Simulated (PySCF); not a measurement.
Species: 2,2-dimethylthiirane, C₄H₈S.
SMILES with atom numbers: `[CH3:1][C:2]1([CH3:3])[CH2:4][S:5]1`

NICS is the negative of the GIAO shielding at a point without a nucleus: at the ring centre (0) and 1 Å above and below it (1); zz is the component along the ring normal. Level: GIAO B97-2/pcSseg-2 (PySCF, non-relativistic, gas phase) on the PBE0-D3(BJ)/def2-TZVP geometry, one conformer.

Ring bond lengths (Å): C2–C4 1.479, C4–S5 1.805, S5–C2 1.825.

Question: Give the NICS values of each ring in ppm.

Answer: 
```tsv
ring	type	NICS(0)	NICS(1), two faces	NICS(1)zz, two faces	rms pucker (Å)	centre to ring atoms, mean (Å)
C2–C4–S5	3-membered ring with S; formal bonds all single	-50.5	-8.3 / -8.3	-23.2 / -23.2	0.00	0.98
```

Question: What do they say, and how far can they be read as aromaticity?

Answer: 
- C2–C4–S5: mean NICS(1)zz -23.2 ppm, shielded. C2, C4 have four or more neighbours, so the value isn't read as a sign of a π ring current. NICS(0) lies 42 ppm below the mean NICS(1).

Question: What is the mean of the two in-plane components of NICS at the second NICS(1) probe listed for ring C2–C4–S5, 1 Å off the ring?

Answer: The isotropic value is a third of the trace: (3 × -8.3 − (-23.2))/2 = -0.9 ppm.

Question: Give the inner angles of the rings.

Answer: 
- C2–C4–S5: C2 65.3°, C4 66.6°, S5 48.1°; sum 180.0° against 180° for a flat convex ring.

Question: What are the shieldings of the ring atoms and their hydrogens in the same run (means over atoms taken as equivalent)?

Answer: 
```json
{"atoms": "C2", "environment": "sp3 carbon bound to sulfur", "σ isotropic (ppm)": "140.6", "principal values of the symmetric part, first atom (ppm)": "96.5, 157.3, 167.9"}
{"atoms": "C4", "environment": "sp3 carbon bound to sulfur", "σ isotropic (ppm)": "146.9", "principal values of the symmetric part, first atom (ppm)": "123.6, 152.4, 164.8"}
{"atoms": "S5", "environment": "sulfide sulfur", "σ isotropic (ppm)": "648.0", "principal values of the symmetric part, first atom (ppm)": "218.1, 688.0, 1037.9"}
{"atoms": "H on C4 (×2)", "environment": "methylene hydrogen", "σ isotropic (ppm)": "29.42", "principal values of the symmetric part, first atom (ppm)": "24.2, 26.2, 37.9"}
```

Question: How do the values depend on the level or the medium?

Answer: 
| level | NICS(0), C2–C4–S5 | mean NICS(1)zz, C2–C4–S5 |
| --- | --- | --- |
| B97-2/pcSseg-2, gas | -50.5 | -23.2 |
| KT3/pcSseg-2, gas | -49.5 | -22.6 |
| PBE0/pcSseg-2, gas | -50.7 | -23.3 |
| wB97X-D/pcSseg-2, gas | -50.8 | -23.3 |
| WP04/pcSseg-2, IEF-PCM chloroform | -49.1 | -22.3 |
| wB97X-D/pcSseg-2, IEF-PCM chloroform | -50.6 | -23.2 |

The geometry is the same throughout; the continuum's cavity takes Bondi-type radii × 1.2.

On one thread, Arm Neoverse V1 (aarch64), shared host with 32 logical CPUs at a one-minute load of 19, this took 37 s and 1.4 GiB of memory at its peak. This is the whole shielding run at B97-2/pcSseg-2, SCF included.
